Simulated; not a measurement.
Job for the program: U-wB97X-V/cc-pVTZ on C2, a point of a bond scan (R = 1.122 Å).

Input:
```yaml
crystal:
  periodic: [false, false, false]
  atoms:
    - {symbol: C, position_ang: [-0.00000000, -0.00000000, -0.62354277]}
    - {symbol: C, position_ang: [0.00000000, 0.00000000, 0.49883422]}
basis:
  gaussian:
    orbitals: cc-pVTZ
hamiltonian:
  xc: {name: wB97X-V}
magnetization: {spin_polarized: true, initial_magnetization: 0}
```

It printed:

```
WARN dft: RAYON_NUM_THREADS=1 ignored (pool sized by the plan → 1); use --threads N
Functional definition: wB97X-V
integrals: 0.01 GiB planned
328 factors; their error is unknown
integrals: 0.04 GiB planned
78 factors; integrals over basis functions are off by at most 2.5e-5 eV
mean field: 0.17 GiB planned
mean field evaluation 1: about -2062.9936 eV, gradient 1.3e1 eV
mean field evaluation 2: about -2063.4962 eV, gradient 4.9e0 eV
mean field evaluation 4: about -2063.6091 eV, gradient 7.3e-2 eV
mean field evaluation 8: about -2063.6089 eV, gradient 1.0e-3 eV
mean field evaluation 16: about -2063.7301 eV, gradient 8.5e-1 eV
mean field evaluation 32: about -2064.4378 eV, gradient 2.4e0 eV
mean field -2064.57630592 eV, -75.8717798225 hartree, gradient 1.6e-5 eV, S^2 0.883409; 6 other end points of the search recorded, 0 dependent functions left out
reference -2064.57630542 eV, -75.8717798042 hartree; 6, 6 occupied and 54, 54 virtual orbitals, 328 factors
Total energy: -2064.57630542 eV, -75.8717798042 hartree
```

The run converged. Its determinant has ⟨S²⟩ = 0.88, a mixture of spin states.

Cost: roughly 2.6 core-seconds.
